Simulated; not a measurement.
The input, for the program:

```yaml
crystal:
  periodic: [false, false, false]
  atoms:
    - {symbol: P, position_ang: [0.000000, 0.000000, -1.622100]}
    - {symbol: O, position_ang: [0.000000, 0.000000, -0.002600]}
    - {symbol: Si, position_ang: [0.000000, 0.000000, 1.624700]}
basis:
  gaussian: {orbitals: 6-31G}
magnetization: {spin_polarized: false, initial_magnetization: 1}
correlation: {method: fic_mrcisd_q_relaxed, electrons: outside_noble_gas, active_space: {window: {electrons: 5, orbitals: 6}}}
```

```sh
$ dft run in.yaml --threads 1 --pin off --events-out ev --progress --plain --max-ram 2393MiB
```

Output:

```
355 factors; integrals over basis functions are off by at most 1.1e-4 eV
mean field evaluation 1: about -19162.4742 eV, gradient 2.9e1 eV
mean field evaluation 2: about -19162.6550 eV, gradient 2.9e1 eV
mean field evaluation 4: about -19165.3277 eV, gradient 7.6e0 eV
mean field evaluation 8: about -19165.7074 eV, gradient 1.5e0 eV
mean field evaluation 16: about -19165.8559 eV, gradient 8.4e-3 eV
mean field evaluation 32: about -19165.7569 eV, gradient 1.6e0 eV
mean field evaluation 64: about -19165.5152 eV, gradient 1.6e-1 eV
mean field evaluation 96: about -19165.7199 eV, gradient 2.8e0 eV
mean field evaluation 128: about -19165.8176 eV, gradient 1.4e0 eV
mean field evaluation 160: about -19165.4857 eV, gradient 1.3e0 eV
mean field evaluation 192: about -19165.8559 eV, gradient 8.0e-4 eV
mean field -19165.88754853 eV, -704.3333763033 hartree, gradient 1.6e-6 eV, S^2 0.750000; 12 other end points of the search recorded, 0 dependent functions left out
reference -19165.88754853 eV, -704.3333763033 hartree; 19, 18 occupied and 16, 17 virtual orbitals, 355 factors
state -19168.05142146 eV, -704.4128971667 hartree
contracted CI cycle   1: correlation 0.00000000 eV, 0.0000000000 hartree, residual 1.95e1 eV
contracted CI cycle   2: correlation -4.31571893 eV, -0.1585997455 hartree, residual 3.31e0 eV
contracted CI cycle   3: correlation -4.54015027 eV, -0.1668474449 hartree, residual 1.29e0 eV
contracted CI cycle   4: correlation -4.56876647 eV, -0.1678990710 hartree, residual 4.35e-1 eV
contracted CI cycle   5: correlation -4.57349284 eV, -0.1680727618 hartree, residual 2.34e-1 eV
contracted CI cycle   6: correlation -4.57483202 eV, -0.1681219757 hartree, residual 1.06e-1 eV
contracted CI cycle   7: correlation -4.57507409 eV, -0.1681308716 hartree, residual 5.00e-2 eV
contracted CI cycle   8: correlation -4.57514129 eV, -0.1681333414 hartree, residual 2.07e-2 eV
contracted CI cycle   9: correlation -4.57515279 eV, -0.1681337639 hartree, residual 9.09e-3 eV
contracted CI cycle  10: correlation -4.57515495 eV, -0.1681338432 hartree, residual 4.49e-3 eV
contracted CI cycle  11: correlation -4.57515550 eV, -0.1681338633 hartree, residual 1.73e-3 eV
contracted CI cycle  12: correlation -4.57515557 eV, -0.1681338662 hartree, residual 6.65e-4 eV
state -19168.05142146 eV, -704.4128971667 hartree; corrected -19172.98592873 eV, -704.5942369643 hartree
Total energy: -19172.98592873 eV, -704.5942369643 hartree
```

Natural occupations: 1.9502 1.4325 0.9945 0.5677 0.0430 0.0120.

Ran on 1 thread of Arm Neoverse V1, shared host: 3.1 s wall, 0.11 GiB peak host memory.
